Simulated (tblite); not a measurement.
**A workflow on Si2NH6 (SMILES [SiH3][N][SiH3])**

Wanted: a single-point energy (GFN1-xTB), then the energy, then the energy of Si2NH6. The setting varied is the starting guess. Input form: an ASE script.

The results are computed with tblite 0.8.0.

3 further runs of the same task are left out: 3 set aside as unsound or not needed.

## 1. The system as given

Si2NH6: 9 atoms, total charge 0, spin state doublet. SMILES: `[SiH3][N][SiH3]`. Geometry: relaxed at PBE0-D4/def2-TZVP.

Bond lengths: Si1–N2 1.720 Å, N2–Si3 1.720 Å, Si1–H4 1.490 Å, Si1–H5 1.490 Å, Si1–H6 1.486 Å, Si3–H7 1.490 Å, Si3–H8 1.490 Å, Si3–H9 1.486 Å. Some angles: Si1–N2–Si3 137.8°, N2–Si1–H4 115.3°, N2–Si1–H5 105.5°, N2–Si1–H6 108.5°, N2–Si3–H7 105.6°, N2–Si3–H8 115.3°, N2–Si3–H9 108.4°, H4–Si1–H5 109.0°, H4–Si1–H6 108.9°, H5–Si1–H6 109.5°.

## 2. The energy at GFN1-xTB (run 1)

Input file calc.py:

```python
import json
import numpy as np
from ase import Atoms
from ase.units import Bohr
from tblite.ase import TBLite
from ase.units import Hartree
from ase.units import Debye

mol = Atoms(["Si", "N", "Si", "H", "H", "H", "H", "H", "H"], positions=Bohr * np.array([
    [-1.462648, 2.068305, -1.670518],
    [0.424055, 0.902911, 0.706758],
    [1.446018, -1.994039, 1.771240],
    [-3.145260, 0.178201, -2.906777],
    [0.308592, 3.112568, -3.593692],
    [-3.038491, 4.143602, -0.622665],
    [4.133776, -2.194161, 0.958091],
    [0.022299, -4.212766, 0.780268],
    [1.311848, -2.004810, 4.576917],
]))
start = mol.get_positions()

mol.calc = TBLite(method="GFN1-xTB", multiplicity=2, guess="sad")
print(f"Energy: {mol.get_potential_energy() / Hartree:.6f} Eh")
print(f"Dipole: {np.linalg.norm(mol.get_dipole_moment()) / Debye:.4f} D")
for a, q in zip(mol, mol.get_charges()):
    print(f"{a.symbol}{a.index + 1} {q:+.4f}")
json.dump(dict(energy=mol.get_potential_energy(), forces=mol.get_forces().tolist(), dipole=mol.get_dipole_moment().tolist(), charges=mol.get_charges().tolist(),
               symbols=mol.get_chemical_symbols(), start=start.tolist(), final=mol.positions.tolist()), open("results.json", "w"))
```

Started as:

```sh
$ python calc.py
```

The program printed:

```text
------------------------------------------------------------
  cycle        total energy    energy error   density error
------------------------------------------------------------
      1     -9.976903463426  -1.0049259E+01   4.9964575E-01
      2     -10.09855342307  -1.2164996E-01   2.3942565E-01
      3     -10.13217893869  -3.3625516E-02   1.5479133E-01
      4     -10.14153175335  -9.3528147E-03   1.9163967E-02
      5     -10.14124489488   2.8685847E-04   2.0836445E-02
      6     -10.14203563184  -7.9073696E-04   1.3183126E-03
      7     -10.14203594403  -3.1219226E-07   5.7572488E-04
      8     -10.14203646861  -5.2457518E-07   6.0138405E-05
      9     -10.14203647324  -4.6350710E-09   2.2359128E-05
     10     -10.14203647327  -2.7092995E-11   2.0541917E-05
     11     -10.14203647390  -6.2992633E-10   3.1584415E-06
------------------------------------------------------------

 total:                                   0.006 sec
Energy: -10.142036 Eh
Dipole: 0.8333 D
Si1 +0.3142
N2 -0.3052
Si3 +0.3141
H4 -0.0737
H5 -0.0395
H6 -0.0483
H7 -0.0401
H8 -0.0738
H9 -0.0477
```

Run time: 0.23 s. Hardware: 1 thread of Intel Xeon at 2.70GHz, shared host.

## 3. The energy at GFN1-xTB (run 2)

Input file job.py:

```python
import json
import numpy as np
from ase import Atoms
from ase.units import Bohr
from tblite.ase import TBLite
from ase.units import Debye

mol = Atoms(["Si", "N", "Si", "H", "H", "H", "H", "H", "H"], positions=Bohr * np.array([
    [-1.462648, 2.068305, -1.670518],
    [0.424055, 0.902911, 0.706758],
    [1.446018, -1.994039, 1.771240],
    [-3.145260, 0.178201, -2.906777],
    [0.308592, 3.112568, -3.593692],
    [-3.038491, 4.143602, -0.622665],
    [4.133776, -2.194161, 0.958091],
    [0.022299, -4.212766, 0.780268],
    [1.311848, -2.004810, 4.576917],
]))
start = mol.get_positions()

mol.calc = TBLite(method="GFN1-xTB", multiplicity=2, guess="eeq")
print(f"Potential energy: {mol.get_potential_energy():.6f} eV")
print(f"Dipole: {np.linalg.norm(mol.get_dipole_moment()) / Debye:.4f} D")
for a, q in zip(mol, mol.get_charges()):
    print(f"{a.symbol}{a.index + 1} {q:+.4f}")
json.dump(dict(energy=mol.get_potential_energy(), forces=mol.get_forces().tolist(), dipole=mol.get_dipole_moment().tolist(), charges=mol.get_charges().tolist(),
               symbols=mol.get_chemical_symbols(), start=start.tolist(), final=mol.positions.tolist()), open("results.json", "w"))
```

Started as:

```sh
$ python job.py
```

The program printed:

```text
------------------------------------------------------------
  cycle        total energy    energy error   density error
------------------------------------------------------------
      1     -10.08714492220  -1.0159500E+01   3.8430961E-01
      2     -10.13117448587  -4.4029564E-02   2.4349212E-01
      3     -10.12990318589   1.2713000E-03   1.0900082E-01
      4     -10.14172147591  -1.1818290E-02   2.1308205E-02
      5     -10.14202088994  -2.9941403E-04   3.1698969E-03
      6     -10.14202851998  -7.6300377E-06   2.0991251E-03
      7     -10.14203613451  -7.6145304E-06   4.3881844E-04
      8     -10.14203647324  -3.3873003E-07   1.8554621E-05
------------------------------------------------------------

 total:                                   0.008 sec
Potential energy: -275.978870 eV
Dipole: 0.8333 D
Si1 +0.3141
N2 -0.3053
Si3 +0.3141
H4 -0.0737
H5 -0.0395
H6 -0.0483
H7 -0.0401
H8 -0.0738
H9 -0.0476
```

Wall time 0.39 s (1 thread of Intel Xeon at 2.70GHz, shared host).

## 4. A single-point energy at GFN1-xTB (run 3)

Input file xtb_job.py:

```python
import json
import numpy as np
from ase import Atoms
from ase.units import Bohr
from tblite.ase import TBLite
from ase.units import kcal, mol as mol_
from ase.units import Debye

atoms = Atoms(["Si", "N", "Si", "H", "H", "H", "H", "H", "H"], positions=Bohr * np.array([
    [-1.462648, 2.068305, -1.670518],
    [0.424055, 0.902911, 0.706758],
    [1.446018, -1.994039, 1.771240],
    [-3.145260, 0.178201, -2.906777],
    [0.308592, 3.112568, -3.593692],
    [-3.038491, 4.143602, -0.622665],
    [4.133776, -2.194161, 0.958091],
    [0.022299, -4.212766, 0.780268],
    [1.311848, -2.004810, 4.576917],
]))
start = atoms.get_positions()

atoms.calc = TBLite(method="GFN1-xTB", charge=0, multiplicity=2, guess="eeqbc")
print(f"Potential energy: {atoms.get_potential_energy() / (kcal / mol_):.6f} kcal/mol")
print(f"Dipole: {np.linalg.norm(atoms.get_dipole_moment()) / Debye:.4f} D")
for a, q in zip(atoms, atoms.get_charges()):
    print(f"{a.symbol}{a.index + 1} {q:+.4f}")
json.dump(dict(energy=atoms.get_potential_energy(), forces=atoms.get_forces().tolist(), dipole=atoms.get_dipole_moment().tolist(), charges=atoms.get_charges().tolist(),
               symbols=atoms.get_chemical_symbols(), start=start.tolist(), final=atoms.positions.tolist()), open("results.json", "w"))
```

Started as:

```sh
$ python xtb_job.py
```

The program printed:

```text
------------------------------------------------------------
  cycle        total energy    energy error   density error
------------------------------------------------------------
      1     -10.13953253291  -1.0211888E+01   3.4380694E-01
      2     -10.14141034072  -1.8778078E-03   1.9830550E-01
      3     -10.13740759698   4.0027437E-03   5.3286671E-02
      4     -10.14201389744  -4.6063005E-03   4.0649967E-03
      5     -10.14203613181  -2.2234367E-05   1.1382760E-03
      6     -10.14203646360  -3.3178791E-07   9.5795344E-05
      7     -10.14203647333  -9.7328332E-09   1.9428174E-05
------------------------------------------------------------

 total:                                   0.008 sec
Potential energy: -6364.223972 kcal/mol
Dipole: 0.8331 D
Si1 +0.3141
N2 -0.3052
Si3 +0.3141
H4 -0.0737
H5 -0.0395
H6 -0.0483
H7 -0.0401
H8 -0.0738
H9 -0.0477
```

Run time: 0.37 s. Hardware: 1 thread of Intel Xeon at 2.70GHz, shared host.

## 5. Summary of results

| quantity | value |
| --- | --- |
| run 1, GFN1-xTB: total energy | -10.14204 Eh |
| run 1, GFN1-xTB: dipole moment | 0.83 D |
| run 1, GFN1-xTB: largest force on an atom | 0.683 eV/Å |

In words: Mulliken charges (run 1, GFN1-xTB) run from -0.31 on N2 to +0.31 on Si1. The largest force (run 3, GFN1-xTB) is 0.68 eV/Å: the shape isn't a stationary point for this species at this level. The largest force (run 2, GFN1-xTB) is 0.68 eV/Å: the shape isn't a stationary point for this species at this level. The largest force (run 1, GFN1-xTB) is 0.68 eV/Å: the shape isn't a stationary point for this species at this level. Mulliken charges (run 3, GFN1-xTB) run from -0.31 on N2 to +0.31 on Si1.
